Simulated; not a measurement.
Input file:

```yaml
crystal:
  periodic: [false, false, false]
  atoms:
    - {symbol: N, position_ang: [0.000000, -0.194499, 0.518939]}
    - {symbol: N, position_ang: [0.000000, 0.143441, -0.595630]}
    - {symbol: H, position_ang: [0.000000, 0.709522, 1.065732]}
basis:
  gaussian: {orbitals: 6-31G}
magnetization: {spin_polarized: false, initial_magnetization: 1}
correlation: {method: dmrg, electrons: all}
```

```sh
$ dft run in.yaml --threads 1 --pin off --events-out ev --progress --plain --max-ram 2393MiB
```

Question: How does this run end?

Answer: Refused. The input was made wrong on purpose (a method name that the input doesn't accept), so the run isn't a sound calculation of what was asked.
```
Error: YAML parse error: error: line 10 column 23: unknown variant `dmrg`, expected one of mp2, rpa, ccsd, ccsd_t, bccd, bccd_t, ccsdt, ccsdt_q, ccsdt_q_b, ccsdtq, fci, sc_nevpt2, fic_nevpt4_sd, fic_mrcisd_q, fic_mrcisd_q_relaxed
  --> <input>:10:23
   |
 8 |   gaussian: {orbitals: 6-31G}
 9 | magnetization: {spin_polarized: false, initial_magnetization: 1}
10 | correlation: {method: dmrg, electrons: all}
   |                       ^ unknown variant `dmrg`, expected one of mp2, rpa, ccsd, ccsd_t, bccd, bccd_t, ccsdt, ccsdt_q, ccsdt_q_b, ccsdtq, fci, sc_nevpt2, fic_nevpt4_sd, fic_mrcisd_q, fic_mrcisd_q_relaxed
```

Cost: the CCSD(T)/6-31G run behind this (3 atoms in its input) lasted 0.03 s of wall time on one thread of Arm Neoverse V1. The host was shared, so the time is rough. The program was a development build.
